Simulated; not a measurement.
Program: an electronic-structure code.

Input file:

```yaml
crystal:
  periodic: [false, false, false]
  atoms:
    - { symbol: F, position_ang: [-1.174198, -1.489343, 1.186367] }
    - { symbol: C, position_ang: [-0.242889, -0.372014, 1.209143] }
    - { symbol: C, position_ang: [0.421805, -0.295955, -0.142226] }
    - { symbol: O, position_ang: [1.15058, 1.030784, -0.411562] }
    - { symbol: C, position_ang: [-0.030521, 0.650631, -1.182193] }
    - { symbol: F, position_ang: [0.199947, 0.316059, -2.534731] }
    - { symbol: H, position_ang: [-0.803488, 0.551, 1.428855] }
    - { symbol: H, position_ang: [0.492339, -0.557411, 2.009385] }
    - { symbol: H, position_ang: [0.979883, -1.178258, -0.468732] }
    - { symbol: H, position_ang: [-0.910356, 1.293307, -1.091507] }
basis:
  gaussian: { orbitals: "6-31G" }
hamiltonian:
  xc: revpbe
  dispersion: d4
neb:
  order_check: false
  images: 5
  f_tol: 0.05
  max_iterations: 8
  spring: 0.5
  final_atoms:
    - { symbol: F, position_ang: [-0.7179761, -1.61565477, 1.97636936] }
    - { symbol: C, position_ang: [-0.60868932, -0.40684368, 1.18035594] }
    - { symbol: C, position_ang: [-0.25585063, -0.66176202, -0.21596277] }
    - { symbol: O, position_ang: [1.57407923, 0.24941018, -0.77871149] }
    - { symbol: C, position_ang: [0.14647589, 0.55877456, -0.96009008] }
    - { symbol: F, position_ang: [-0.25337452, 0.54365374, -2.33470049] }
    - { symbol: H, position_ang: [-1.61685067, 0.07691587, 1.16667449] }
    - { symbol: H, position_ang: [0.07634388, 0.27968233, 1.71984918] }
    - { symbol: H, position_ang: [1.72090019, -0.66557408, -1.15581129] }
    - { symbol: H, position_ang: [0.01804404, 1.59019788, -0.59517385] }
  initial_path: idpp
  relax_end_points: true
```

Launched with:

```bash
$ dft run input.yaml --threads 1 --pin off --max-ram 2048MiB --backend cpu --events-out ev --progress --plain --runs-dir out
```

What happens when this is run?

The input was rejected before any iteration.

```
Error: invalid value for `basis.gaussian`: such a run doesn't read neb.relax_end_points; remove what it names
```

The revPBE-D4/6-31G path search behind this (10 atoms in its input) lasted 0.02 s of wall time on one thread of Arm Neoverse V1. The host was shared, and the program was a development build.
